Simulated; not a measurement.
The input, for the program:

```yaml
crystal:
  periodic: [false, false, false]
  atoms:
    - {symbol: F, position_ang: [-0.020772, 0.375223, 1.336972]}
    - {symbol: O, position_ang: [-0.021605, 0.366262, -1.491040]}
    - {symbol: Si, position_ang: [0.026359, -0.462467, -0.054996]}
basis:
  gaussian: {orbitals: STO-3G}
magnetization: {spin_polarized: false, initial_magnetization: 3}
hamiltonian: {xc: {name: r2SCAN}}
correlation: {method: ccsd_t, electrons: outside_noble_gas, diis_vectors: 2}
accuracy: high
output: {forces: true}
```

```sh
$ dft run in.yaml --threads 1 --pin off --events-out ev --progress --plain --max-ram 2393MiB
```

The program prints:

```
332 factors; integrals over basis functions are off by at most 2.6e-8 eV
mean field evaluation 1: about -12473.9109 eV, gradient 1.1e1 eV
mean field evaluation 2: about -12473.8856 eV, gradient 1.1e1 eV
mean field evaluation 4: about -12474.8939 eV, gradient 3.8e0 eV
mean field evaluation 8: about -12474.2050 eV, gradient 8.0e0 eV
mean field evaluation 16: about -12475.0476 eV, gradient 1.3e-5 eV
mean field evaluation 32: about -12474.8462 eV, gradient 1.3e-8 eV
mean field evaluation 64: about -12474.8515 eV, gradient 1.7e-2 eV
mean field -12475.04763215 eV, -458.4495445904 hartree, gradient 1.3e-8 eV, S^2 3.750000; 6 other end points of the search recorded, 0 dependent functions left out
mean field evaluation 96: about -12445.4019 eV, gradient 2.3e-4 eV
7 core orbitals not correlated: weight in the atoms' cores, before any rotation towards them, 1.000 or more for the frozen orbitals, at most 0.000 for the correlated occupied ones
reference -12444.29738479 eV, -457.3194938434 hartree; 10, 7 occupied and 2, 5 virtual orbitals, 332 factors
second order -2.08670024 eV of doubles, -0.78527748 eV of singles
cycle   1  -2.30663292 eV  change    5.1e-1 eV  update   1.2e-1
cycle   2  -2.59474179 eV  change   -2.9e-1 eV  update   5.4e-2
...
cycle  26  -2.69011494 eV  change    8.0e-8 eV  update   8.6e-8
cycle  27  -2.69011500 eV  change   -6.5e-8 eV  update   4.4e-8
cycle  28  -2.69011508 eV  change   -7.5e-8 eV  update   9.0e-8
cycle  29  -2.69011505 eV  change    2.5e-8 eV  update   4.9e-8
cycle  30  -2.69011509 eV  change   -3.2e-8 eV  update   3.0e-8
cycle  31  -2.69011507 eV  change    1.4e-8 eV  update   1.6e-8
cycle  32  -2.69011508 eV  change   -1.1e-8 eV  update   8.4e-9
cycle  33  -2.69011508 eV  change    4.8e-9 eV  update   4.7e-9
cycle  34  -2.69011508 eV  change   -3.3e-9 eV  update   2.8e-9
cycle  35  -2.69011508 eV  change    1.8e-9 eV  update   1.7e-9
perturbative correction -0.20435167 eV, -0.0075097854 hartree
the calculation of the forces begins
Total energy: -12447.19185154 eV, -457.4258635346 hartree
Atom 0 at    -0.020772     0.375223     1.336972 Å, force    -0.065388     1.156608     1.262995 eV/Å
Atom 1 at    -0.021605     0.366262    -1.491040 Å, force    -0.161339     2.793115    -4.173950 eV/Å
Atom 2 at     0.026359    -0.462467    -0.054996 Å, force     0.226727    -3.949723     2.910955 eV/Å
Dipole moment:     0.010087    -0.176676     0.014046 e Å
```

Forces (eV/Å):
```
F   -0.065  1.157  1.263
O   -0.161  2.793 -4.174
Si   0.227 -3.950  2.911
```

Ran on 1 thread of Arm Neoverse V1, shared host: 19 s wall, 0.21 GiB peak host memory.
